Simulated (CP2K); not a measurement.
# CH3FSi (SMILES F[C][SiH3]): MNDO

Aim: the energy change on altering one bond length of CH3FSi at MNDO, from 2 runs. 

The calculation is run with CP2K 2026.2.

3 further runs of the same task are left out: 3 set aside as unsound or not needed.

## 1. The system as given

CH3FSi: 6 atoms, total charge 0, spin state triplet. SMILES: `F[C][SiH3]`. The coordinates come from a GFN2-xTB relaxation.

Bond lengths: F1–C2 1.318 Å, C2–Si3 1.844 Å, Si3–H4 1.469 Å, Si3–H5 1.456 Å, Si3–H6 1.470 Å. Angles: F1–C2–Si3 128.5°, C2–Si3–H4 110.9°, C2–Si3–H5 103.6°, C2–Si3–H6 110.8°, H4–Si3–H5 111.6°, H4–Si3–H6 108.3°, H5–Si3–H6 111.7°.

## 2. Energy and gradient at MNDO

Input file qs.inp:

```
&GLOBAL
 PROJECT_NAME qs
 RUN_TYPE ENERGY_FORCE
 PRINT_LEVEL MEDIUM
&END

&FORCE_EVAL
 METHOD QS
 &DFT
  MULTIPLICITY 3
  UKS T
  &QS
   METHOD MNDO
   EPS_DEFAULT 1.0E-10
   &SE
    &COULOMB
     CUTOFF [angstrom] 50
     RC_RANGE [angstrom] 0
    &END
    &EXCHANGE
     CUTOFF [angstrom] 50
     RC_RANGE [angstrom] 0
    &END
   &END
  &END
  &POISSON
   PERIODIC NONE
   POISSON_SOLVER ANALYTIC
  &END
  &SCF
   SCF_GUESS ATOMIC
   EPS_SCF 1.0E-06
   MAX_SCF 150
   ADDED_MOS 8
   &DIAGONALIZATION
    ALGORITHM STANDARD
   &END
   &MIXING
    METHOD DIRECT_P_MIXING
    ALPHA 0.4
   &END
  &END
  &PRINT
   &MOMENTS
    PERIODIC F
    REFERENCE COM
    MAX_MOMENT 1
   &END
   &MO ON
    ENERGIES T
    OCCUPATION_NUMBERS T
    NDIGITS 6
    &EACH
     QS_SCF 0
    &END
    ADD_LAST NUMERIC
   &END
   &HIRSHFELD OFF
   &END
  &END
 &END
 &SUBSYS
  &CELL
   ABC 10.2 11.3 10.3
   PERIODIC NONE
  &END
  &COORD
   F      0.224090    -1.972460     1.187430
   C      0.716820    -1.061660     0.372510
   Si    -0.092860     0.468300    -0.264490
   H     -1.296310     0.138890    -1.040580
   H      0.933630     1.077090    -1.098720
   H     -0.485360     1.349840     0.843840
  &END
  &TOPOLOGY
   &CENTER_COORDINATES
   &END
  &END
 &END
 &PRINT
  &FORCES ON
  &END
 &END
&END
```

On the command line:

```bash
$ OMP_NUM_THREADS=1 cp2k.psmp -i qs.inp -o qs.out
```

Standard output:

```text
CP2K| version string:                                       CP2K version 2026.2
[...]
 GLOBAL| Method name                                                        CP2K
[...]
 GLOBAL| Run type                                                   ENERGY_FORCE
[...]
 *** WARNING in qs_environment.F:2191 :: More ADDED_MOs requested for beta ***
 *** spin than available.                                                  ***
 *** WARNING in qs_environment.F:2210 :: More added MOs requested than     ***
 *** available. The full set of unoccupied MOs will be used. Use           ***
 *** 'ADDED_MOS -1' to always use all available MOs and to get rid of this ***
[...]
                             - Atoms:                                          6
[...]
                             - Spherical basis functions:                     15
[...]
 Number of electrons:                                                         10
[...]
     1 P_Mix/Diag. 0.40E+00    0.0     0.41866050       -23.5503044002 -2.36E+01
[...]
    17 DIIS/Diag.  0.17E-06    0.0     0.00000024       -27.0253974476 -3.09E-12
  *** SCF run converged in    17 steps ***
  Core-core repulsion energy [eV]:                            740.19941326403284
  Core Hamiltonian energy [eV]:                             -1169.86065468684274
  Two-electron integral energy [eV]:                         -611.47444479850662
  Electronic energy [eV]:                                   -1475.59787708609588
  Total energy [eV]:                                         -735.39846382206315
  Atomic reference energy [eV]:                               735.45058007684611
  Heat of formation [kcal/mol]:                                 1.20182948146134
[...]
 SE_DIPOLE| Moment [Debye]          0.57258414      -1.70810785       0.86246783
 SE_DIPOLE| Derivative [a.u.]       0.00000000       0.00000000       0.00000000
 ENERGY| Total FORCE_EVAL ( QS ) energy [hartree]            -27.025397447579323
 FORCES| Atomic forces [hartree/bohr]
 FORCES|   Atom     x               y               z               |f|
 FORCES|      1  3.69768863E-02  3.49186893E-02 -3.93298361E-02   6.42918423E-02
 FORCES|      2 -6.76424625E-02 -5.80935440E-03  3.39252802E-02   7.58958231E-02
 FORCES|      3  1.61264674E-02 -5.11407262E-03 -3.76354766E-03   1.73315026E-02
 FORCES|      4  2.83832703E-02  6.14560769E-03  1.79406409E-02   3.41356870E-02
 FORCES|      5 -2.38742373E-02 -8.88082353E-03  1.60317724E-02   3.00976072E-02
 FORCES|      6  1.00300757E-02 -2.12600464E-02 -2.48043098E-02   3.41737586E-02
 FORCES| Sum     1.94289029E-16  1.11022302E-16  5.55111512E-17
 FORCES| Total atomic force                                       2.30555127E-16
[...]
```

Wall time 0.29 s (1 thread of Arm Neoverse V1, shared host).

## 3. The distorted shape at the same level

Input file run.inp:

```
&GLOBAL
   PROJECT run
   RUN_TYPE ENERGY_FORCE
   PRINT_LEVEL MEDIUM
&END GLOBAL

&FORCE_EVAL
   METHOD Quickstep
   &DFT
      MULTIPLICITY 3
      UKS T
      &QS
         METHOD MNDO
         EPS_DEFAULT 1.0E-10
         &SE
            &COULOMB
               CUTOFF [angstrom] 50
               RC_RANGE [angstrom] 0
            &END COULOMB
            &EXCHANGE
               CUTOFF [angstrom] 50
               RC_RANGE [angstrom] 0
            &END EXCHANGE
         &END SE
      &END QS
      &POISSON
         PERIODIC NONE
         POISSON_SOLVER ANALYTIC
      &END POISSON
      &SCF
         SCF_GUESS ATOMIC
         EPS_SCF 1.0E-06
         MAX_SCF 150
         ADDED_MOS 8
         &DIAGONALIZATION
            ALGORITHM STANDARD
         &END DIAGONALIZATION
         &MIXING
            METHOD DIRECT_P_MIXING
            ALPHA 0.4
         &END MIXING
      &END SCF
      &PRINT
         &MOMENTS
            PERIODIC F
            REFERENCE COM
            MAX_MOMENT 1
         &END MOMENTS
         &MO ON
            ENERGIES T
            OCCUPATION_NUMBERS T
            NDIGITS 6
            &EACH
               QS_SCF 0
            &END EACH
            ADD_LAST NUMERIC
         &END MO
         &HIRSHFELD OFF
         &END HIRSHFELD
      &END PRINT
   &END DFT
   &SUBSYS
      &CELL
         ABC 10.2 11.2 10.2
         PERIODIC NONE
      &END CELL
      &COORD
         F      0.273350    -1.881405     1.105960
         C      0.716820    -1.061660     0.372510
         Si    -0.092860     0.468300    -0.264490
         H     -1.296310     0.138890    -1.040580
         H      0.933630     1.077090    -1.098720
         H     -0.485360     1.349840     0.843840
      &END COORD
      &TOPOLOGY
         &CENTER_COORDINATES
         &END CENTER_COORDINATES
      &END TOPOLOGY
   &END SUBSYS
   &PRINT
      &FORCES ON
      &END FORCES
   &END PRINT
&END FORCE_EVAL
```

On the command line:

```bash
$ OMP_NUM_THREADS=1 cp2k.psmp run.inp > run.out
```

Standard output:

```text
CP2K| version string:                                       CP2K version 2026.2
[...]
 GLOBAL| Method name                                                        CP2K
[...]
 GLOBAL| Run type                                                   ENERGY_FORCE
[...]
 *** WARNING in qs_environment.F:2191 :: More ADDED_MOs requested for beta ***
 *** spin than available.                                                  ***
 *** WARNING in qs_environment.F:2210 :: More added MOs requested than     ***
 *** available. The full set of unoccupied MOs will be used. Use           ***
 *** 'ADDED_MOS -1' to always use all available MOs and to get rid of this ***
[...]
                             - Atoms:                                          6
[...]
                             - Spherical basis functions:                     15
[...]
 Number of electrons:                                                         10
[...]
     1 P_Mix/Diag. 0.40E+00    0.0     0.39003714       -23.3412500762 -2.33E+01
[...]
    17 DIIS/Diag.  0.16E-06    0.0     0.00000043       -27.0114213486 -8.88E-12
  *** SCF run converged in    17 steps ***
  Core-core repulsion energy [eV]:                            768.85480274690633
  Core Hamiltonian energy [eV]:                             -1168.63239095111226
  Two-electron integral energy [eV]:                         -670.48113324988583
  Electronic energy [eV]:                                   -1503.87295757605511
  Total energy [eV]:                                         -735.01815482914878
  Atomic reference energy [eV]:                               735.45058007684611
  Heat of formation [kcal/mol]:                                 9.97196389832114
[...]
 SE_DIPOLE| Moment [Debye]          0.78437759      -1.16299195       0.41194218
 SE_DIPOLE| Derivative [a.u.]       0.00000000       0.00000000       0.00000000
 ENERGY| Total FORCE_EVAL ( QS ) energy [hartree]            -27.011421348645236
 FORCES| Atomic forces [hartree/bohr]
 FORCES|   Atom     x               y               z               |f|
 FORCES|      1 -5.75164612E-02 -1.57243791E-01  1.28376532E-01   2.10984092E-01
 FORCES|      2  2.40071640E-02  1.82590662E-01 -1.30056867E-01   2.25456165E-01
 FORCES|      3  2.03269318E-02 -2.46364653E-03 -7.37181403E-03   2.17622920E-02
 FORCES|      4  2.78462498E-02  6.17161549E-03  1.79741262E-02   3.37130788E-02
 FORCES|      5 -2.42607251E-02 -7.96222950E-03  1.56126269E-02   2.99288156E-02
 FORCES|      6  9.59684074E-03 -2.10926107E-02 -2.45346048E-02   3.37482505E-02
 FORCES| Sum    -2.77555756E-17 -3.33066907E-16 -1.11022302E-16
 FORCES| Total atomic force                                       3.52178773E-16
[...]
```

Run time: 0.3 s. Hardware: 1 thread of Arm Neoverse V1, shared host.

## 4. Summary of results

At MNDO:

```
                                                         quantity          value
                                        first shape: total energy   -27.02540 Eh
                                       first shape: dipole moment         2.00 D
                  first shape: HOMO energy (highest over α and β)       -9.87 eV
                   first shape: LUMO energy (lowest over α and β)        0.68 eV
           first shape: heat of formation at this unrelaxed shape   1.2 kcal/mol
                            first shape: largest force on an atom     3.903 eV/Å
                                    distorted shape: total energy   -27.01142 Eh
                                   distorted shape: dipole moment         1.46 D
              distorted shape: HOMO energy (highest over α and β)       -9.42 eV
               distorted shape: LUMO energy (lowest over α and β)        1.02 eV
       distorted shape: heat of formation at this unrelaxed shape  10.0 kcal/mol
                        distorted shape: largest force on an atom    11.593 eV/Å
energy change with the F1–C2 bond shortened from 1.318 to 1.186 Å       0.380 eV
```

In words: With the F1–C2 bond shortened from 1.318 to 1.186 Å the energy rises by 0.38 eV (36.7 kJ/mol). The first shape isn't relaxed at this level, so the change isn't measured from a minimum. The largest force (first shape) is 3.90 eV/Å: the shape isn't a stationary point for this species at this level.
